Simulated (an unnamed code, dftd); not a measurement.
Reaction: CH4 (SMILES C) → CH4+ (parent SMILES C, doublet) + e-
Each species at its own B3LYP-D3(BJ)/def2-TZVP minimum (unnamed code). For CH4+ this is a Jahn-Teller-distorted D2d structure, used in every row; the cation's established equilibrium structure is C2v.

Property: adiabatic ionisation energy (0 K, harmonic B3LYP-D3(BJ) zero-point energies), in eV. Radicals and triplets start from unrestricted determinants; spin-orbit coupling is neglected. Correlated methods leave the cores frozen. Rows without X2C or -DK are non-relativistic. CBS(X,Y): correlation extrapolated as X^-3, Hartree-Fock from the larger set (Q,5: extrapolated as (X+1)exp(-9√X)). A bracket is a step between two methods taken in the basis named. Functionals run without relativity, which enters their misses. 'core' is core correlation in cc-pwCVTZ, 'X2C' scalar relativity in cc-pVTZ-DK, both at CCSD(T). The spin of CH4+ (parent SMILES C, doublet) was assumed, and the state is the lowest solution found for it.

```csv
level,program,adiabatic ionisation energy (eV),difference against the last row
PBE-D4/def2-TZVPD,unnamed code + dftd4,12.23,-0.46
wB97X-V/def2-TZVPD,unnamed code,12.47,-0.22
MP2/cc-pV5Z,unnamed code,12.70,0.01
CCSD/cc-pV5Z,unnamed code,12.64,-0.05
CCSDT(Q)/cc-pVDZ,unnamed code,12.40,-0.29
CCSDT(Q)/cc-pVTZ,unnamed code,12.61,-0.08
CCSDT(Q)/cc-pVQZ,unnamed code,12.66,-0.03
CCSDTQ/cc-pVDZ,unnamed code,12.40,-0.29
"CCSD(T)/CBS(cc-pVQZ,cc-pV5Z) + [CCSDT(Q) - CCSD(T)]/cc-pVDZ + core + X2C",unnamed code,12.69,0.00
"CCSD(T)/CBS(cc-pVQZ,cc-pV5Z) + [CCSDT(Q) - CCSD(T)]/cc-pVQZ + [CCSDTQ - CCSDT(Q)]/cc-pVDZ + core + X2C",unnamed code,12.69,0.00
```
